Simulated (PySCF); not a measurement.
Gas-phase reaction: 6 (CH₃)₃SiF = 2 CH₃SiF₃ + 4 (CH₃)₃SiH + C₄H₈ (1-butene)

Energies from PySCF (xtb for GFN2), thermal terms from the rigid-rotor harmonic-oscillator model, ideal gas at 1 bar. S°(298 K) at PBE0/def2-TZVP differs from the NASA 1993 table for C₄H₈ (1-butene) (-15 J/mol/K); whether the harmonic model or the table's entry is off was not settled. † marks an energy on the PBE0/def2-TZVP geometry and frequencies; other levels use their own. 6-31G* has spherical d functions here. All species are closed-shell singlets. B3LYP is the form with VWN-RPA correlation. The harmonic model lacks anharmonicity and excited electronic states, which grow with temperature; levels with a mode under 35 cm⁻¹ are left out. Internal rotation in (CH₃)₃SiF, CH₃SiF₃, (CH₃)₃SiH, C₄H₈ (1-butene) is treated as a harmonic vibration of one conformer, which makes the entropy rough.

ΔH° and ΔS° at 298 K: B3LYP/6-31G* 260 kJ, 140 J/K; GFN2-xTB 51 kJ, 102 J/K; M06-2X/def2-TZVP† 257 kJ, 133 J/K.

### Question
With the heat capacities included, give log10 K (1 bar) at 500, 600, 1200, 1600, 1800 K from B3LYP/6-31G*, GFN2-xTB, M06-2X/def2-TZVP†.

### Answer
```json
[
 {"T (K)": "500", "B3LYP/6-31G*": "-20.1", "GFN2-xTB": "-0.1", "M06-2X/def2-TZVP†": "-20.1"},
 {"T (K)": "600", "B3LYP/6-31G*": "-15.7", "GFN2-xTB": "0.7", "M06-2X/def2-TZVP†": "-15.8"},
 {"T (K)": "1200", "B3LYP/6-31G*": "-4.8", "GFN2-xTB": "2.6", "M06-2X/def2-TZVP†": "-5.1"},
 {"T (K)": "1600", "B3LYP/6-31G*": "-2.2", "GFN2-xTB": "3.0", "M06-2X/def2-TZVP†": "-2.6"},
 {"T (K)": "1800", "B3LYP/6-31G*": "-1.3", "GFN2-xTB": "3.1", "M06-2X/def2-TZVP†": "-1.7"}
]
```
